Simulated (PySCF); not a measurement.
**Unknown compound**

An unknown has the formula C4H11P. Its calculated NMR data are:

¹H NMR (600 MHz, computed): δ 3.10 (m, 1H), 1.61 (m, 4H), 1.18 (m, 6H).

¹³C{¹H} NMR (computed): δ 22.4 (CH2), 14.4 (CH3).

PySCF 2.14 calculation with NMR shieldings at B97-2/pcSseg-2/GIAO and PBE0-D3(BJ)/def2-TZVP structure; isolated molecule, single conformer, rapidly exchanging positions averaged, relativity neglected.

References, each an isolated molecule treated in the same way: ¹H, ¹³C against TMS.

**Question.** What is the structure?

**Answer.** 
2 carbon signals for 4 carbons: some carbons are equivalent by symmetry or fast rotation. Carbon types of the structure: 2 × CH2, 2 × CH3, leaving 1 H on heteroatoms. δC 22.4: sp3 CH2 bonded to P. δC 14.4: methyl carbon; saturated and bonded to C and H only. δH 3.10: hydrogen on a phosphorus bonded to 2 C. δH 1.61: hydrogen on an sp3 CH2 bonded to P. δH 1.18: hydrogen on a methyl carbon.

Structure: `C(PCC)C`.

The data come from this structure; uniqueness wasn't tested.

Splittings by ³¹P in the carbon and heteronuclear signals aren't shown, as no couplings were computed. Shifts are as computed. Against solution values, carbons near 30 ppm lie about +3 ppm off and those near 130 ppm about +7 ppm. Of 1211 compounds with measured shifts, 218 miss one by over three times the rms of a fit or turn the order of signals round; such compounds aren't used in these exercises. No couplings were computed; multiplicities are counted from neighbouring protons, with m where these are inequivalent, close in shift, in a saturated or five-membered ring or joined by F or P, and br s for small geminal =CH2 splittings.

Run time: the B97-2/pcSseg-2 NMR shielding run behind this (16 atoms in its input) took 47 s of wall time on one thread of Arm Neoverse V1, with a peak memory of 1.5 GiB. The host was shared with other jobs.
